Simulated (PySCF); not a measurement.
Gas-phase reaction: 4 H2CSiH2 + 2 C4H6 (cyclic) ⇌ 4 SiH + 3 C4H8 (1-butene)

Computed with PySCF and rigid-rotor harmonic-oscillator thermochemistry at 1 bar. † marks an energy on the PBE0/def2-TZVP geometry and frequencies; other levels use their own. MP2 and CCSD(T) freeze the core. 6-31G* has spherical d functions here. Open shells (unrestricted): SiH (multiplicity 2); the rest are closed-shell singlets. Spin-orbit splitting is ignored; it lowers the true energy and changes the entropy of SiH. H2CSiH2: computed as isolated molecules; such fragments, hydroxides, amides, oligomers or adducts are transient or little studied in the gas. MP2 isn't extrapolated to the basis-set limit. CCSD(T) isn't extrapolated to the basis-set limit.

```
level               ΔH°(298 K), kJ
------------------  --------------
CCSD(T)/def2-SVP†              287
HF/6-31G*                       20
MP2/def2-SVP†           (withheld)
PBE/def2-TZVP†          (withheld)
PBE0/def2-SVP†                 351
LDA/def2-TZVP†                 523
ωB97M-V/def2-TZVP†      (withheld)
```

### Question
Complete the blanks.

### Answer

- MP2/def2-SVP†, ΔH°(298 K), kJ: 341
- PBE/def2-TZVP†, ΔH°(298 K), kJ: 422
- ωB97M-V/def2-TZVP†, ΔH°(298 K), kJ: 385
